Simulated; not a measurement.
Input file for the program: FCI/cc-pVDZ on NH2 (SMILES [NH2]), 2S+1 = 2, a point of a bond scan (R = 1.028 Å).

Input:
```yaml
crystal:
  periodic: [false, false, false]
  atoms:
    - {symbol: N, position_ang: [-0.00062152, 0.14186962, 0.00000000]}
    - {symbol: H, position_ang: [-0.80403705, -0.50007560, 0.00000000]}
    - {symbol: H, position_ang: [0.80838769, -0.49301171, 0.00000000]}
basis:
  gaussian:
    orbitals: cc-pVDZ
magnetization: {spin_polarized: false, initial_magnetization: 1}
correlation: {method: fci, electrons: outside_noble_gas}
```

Output:

```
WARN dft: RAYON_NUM_THREADS=1 ignored (pool sized by the plan → 1); use --threads N
Functional definition: HF
integrals: 0.00 GiB planned
418 factors; integrals over basis functions are off by at most 1.7e-7 eV
mean field: 0.05 GiB planned
mean field evaluation 1: about -1511.4186 eV, gradient 1.4e1 eV
mean field evaluation 2: about -1511.4183 eV, gradient 1.4e1 eV
mean field evaluation 4: about -1511.9330 eV, gradient 1.4e0 eV
mean field evaluation 8: about -1511.9388 eV, gradient 2.6e-5 eV
mean field -1511.93879497 eV, -55.5627258864 hartree, gradient 3.0e-6 eV, S^2 0.750000; 0 other end points of the search recorded, 0 dependent functions left out
mean field evaluation 16: about -1512.0463 eV, gradient 1.1e0 eV
1 core orbitals not correlated
reference -1511.93879497 eV, -55.5627258864 hartree; 4, 3 occupied and 19, 20 virtual orbitals, 418 factors
configuration interaction: 1.94 GiB planned
state -1516.57944847 eV, -55.7332667568 hartree
Total energy: -1516.57944847 eV, -55.7332667568 hartree
```

The calculation finished and met its thresholds.

Cost: roughly 30 core-seconds.
